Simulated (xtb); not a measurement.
H3N, charge +1, doublet, geometry from GFN2-xTB of the parent state (a state made from the parent by changing its charge; the spin is typed, not shown lowest).

Input for xtb:
```
$ xtb mol.xyz --gfn 2 --chrg 1 --uhf 1 --json

# file mol.xyz
4

N     -0.00088861     0.00220129     0.11002386
H      0.01587655     0.93846578    -0.27548989
H      0.81249024    -0.48875726    -0.24050098
H     -0.82214652    -0.46511757    -0.25417613
```

### Question
What does this run give for the total energy, partial charges in atom order?

### Answer

The total energy is -3.8223 Eh and the partial charges in atom order is N1 -0.01, H2 0.34, H3 0.34, H4 0.34.
